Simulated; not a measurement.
## Pulling the pair apart

The pair of HCN (SMILES C#N, atoms 1–3) and CS₂ (SMILES S=C=S, atoms 4–6), both closed shells, in one local arrangement (a lower one may exist), relaxed at PBE0-D4/def2-TZVP:

```json
{"atom": "C1", "x (Å)": "-0.1458", "y (Å)": "0.0447", "z (Å)": "-1.7609"}
{"atom": "N2", "x (Å)": "0.2629", "y (Å)": "1.1141", "z (Å)": "-1.8077"}
{"atom": "H3", "x (Å)": "-0.5259", "y (Å)": "-0.9526", "z (Å)": "-1.7072"}
{"atom": "S4", "x (Å)": "-0.4330", "y (Å)": "-1.5020", "z (Å)": "1.6062"}
{"atom": "C5", "x (Å)": "0.1377", "y (Å)": "-0.0660", "z (Å)": "1.7625"}
{"atom": "S6", "x (Å)": "0.7042", "y (Å)": "1.3618", "z (Å)": "1.9071"}
```

CS₂ is shifted rigidly along the line between the mean atom positions of the two fragments (negative: closer). Counterpoise interaction energies in kJ/mol. Program: an electronic-structure code. Basis: def2-TZVPPD. Cores are frozen in the correlated methods.

```csv
shift (Å),PBE0-D4,r2SCAN-D4,wB97M-V
-0.37,-3.7,-2.8,-3.2
-0.19,-6.2,-5.2,-5.5
0.00,-6.8,-5.8,-5.9
0.19,-6.4,-5.5,-5.5
0.45,-5.3,-4.5,-4.4
0.93,-3.3,-2.7,-2.7
1.86,-1.1,-1.0,-1.0
3.72,-0.2,-0.2,-0.2
```

What does CCSD(T) give at these shifts? (An estimate is asked for; the value comes from the calculation.)

Computed: -1.4, -4.2, -5.1, -5.0, -4.2, -2.5, -0.9, -0.2 kJ/mol. For zero shift, CCSD(T) at an estimated basis limit (MP2 extrapolated from triple and quadruple zeta, plus CCSD(T) − MP2 in triple zeta) gives -6.4 kJ/mol. These are counterpoise interaction energies, counted from the two frozen fragments.

No T1 diagnostic of these runs exceeds 0.019.

For scale, one of the runs: CCSD(T)/def2-TZVPPD, 230 basis functions, launched by `dft run in.yaml --threads 4 --pin off --events-out ev --progress --plain --max-ram 9574MiB`. Time: 98 s of wall clock on 4 CPU threads of an Arm Neoverse V1; the host was shared. Peak host memory: 3.8 GiB.
